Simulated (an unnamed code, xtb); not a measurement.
## Isomers of CH2F2OS in order of energy

6 gas-phase structures of CH2F2OS, found in a search over its isomers (lower ones may exist). Each was relaxed with GFN2-xTB; where two conformers were screened, the lower at r2SCAN-D4/def2-SVP is listed:

A. `O=[S@](F)CF`, a singlet
B. `FC(F)OS`, a singlet
C. `OSC(F)F`, a singlet
D. `O[C@H](F)SF`, a singlet
E. `FCOSF`, a singlet
F. `OC(F)(F)S`, a singlet

Make a reasoned guess at their ranking by r2SCAN-D4/def2-SVP single-point energy.

Calculated order at r2SCAN-D4/def2-SVP: F (0.0), B (23.3), C (30.5), D (32.7), E (46.5), A (50.9) kcal/mol.

Energies above the lowest of each column, in kcal/mol; the last columns are at B3LYP/6-31G* geometries and were run for some of them only (a dash: not run or not comparable):

| structure | GFN2-xTB | HF/STO-3G | r2SCAN-D4/def2-SVP | B3LYP/6-31G* | CCSD(T)/def2-SVP + ΔMP2/def2-TZVPP |
| --- | --- | --- | --- | --- | --- |
| F | 0.0 | 0.0 | 0.0 | 0.0 | 0.0 |
| B | 10.7 | 15.9 | 23.3 | 16.8 | 18.7 |
| C | 18.9 | 21.6 | 30.5 | 24.6 | 22.6 |
| D | 12.7 | 27.4 | 32.7 | – | – |
| E | 11.2 | 34.4 | 46.5 | – | – |
| A | 4.3 | 138.0 | 50.9 | – | – |

Every level run on F puts it lowest or level with the lowest. Flexible structures stand in one conformer each, not always the lowest. Frequencies (B3LYP/6-31G*) were run for B, C, F alone. The ΔMP2 step shifts differences by up to 9.0 kcal/mol, which makes them less sure. ΔMP2 is the change of the MP2 energy from the smaller to the larger basis.

Over these structures GFN2-xTB departs from r2SCAN-D4/def2-SVP by 13.3 kcal/mol on average once a common shift is removed. The r2SCAN-D4/def2-SVP energy: about 4.2 s on a shared host (unnamed code, xtb 6.7.1 (Pople sets with spherical d functions)).
